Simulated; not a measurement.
Reaction (homolysis of the C–Si bond): `CC(C)(C)[SiH3]` → `C[C](C)C`• + `[SiH3]`•

Calculated with an electronic-structure code (gas phase, PBE0-D4/def2-TZVP geometries, no zero-point term in ΔE). CBS: MP2 limit from def2 TZ/QZ plus the TZ coupled-cluster correction, frozen cores. This one scheme is used for every species. DFT in def2-TZVPP. Open shells (•) are unrestricted, without spin–orbit coupling.

CCSD(T)/CBS gives +351.5 kJ/mol.

Task: Another level gave +336.8 kJ/mol. Which?
A. BLYP/def2-TZVPP
B. CAM-B3LYP/def2-TZVPP
C. PBE-QIDH/def2-TZVPP
D. HF/def2-TZVPP

Result: C. PBE-QIDH 336.8, CAM-B3LYP 311.8, BLYP 282.9, HF/def2-TZVPP 223.1 kJ/mol.

Largest T1 diagnostic among the species: 0.015.

In def2-TZVPP, CCSD(T) changes the Hartree–Fock value by +118.8 kJ/mol (the triples alone add +11.4 kJ/mol) and MP2 changes it by +138.7 kJ/mol; breaking electron pairs costs correlation energy, which Hartree–Fock lacks. Leaving LDA and LC-ωPBE aside and taking each functional with its dispersion term where it has one, the values, not all of them listed here, spread over 43.1 kJ/mol, from r2SCAN-D4 to ωB97M-V. LDA lies +65.2 kJ/mol from PBE without D4, its usual overbinding. From BLYP to BHLYP (50 % exact exchange), in def2-TZVPP and without D4, ΔE moves by +18.9 kJ/mol.

CCSD(T)/CBS has its own doubt, a few kJ/mol and more with outer-core shells, so smaller differences from it don't rank the levels.

Wall times of runs on species here (4 to 17 atoms): LC-wPBE/def2-TZVPP single point (3 runs), 1.1 to 2.9 s each; r2SCAN-D4/def2-TZVPP single point (3 runs), 1.6 to 3.7 s each; PBE0-D4/def2-TZVP relaxation (3 runs), 2 to 20 s each; CCSD(T)/def2-TZVPP single point (3 runs), 2.5 s to 11 min each. They ran on 2 to 4 threads of various AMD EPYC and Intel Xeon processors. The hosts were shared, so the times are rough. The program was a development build.
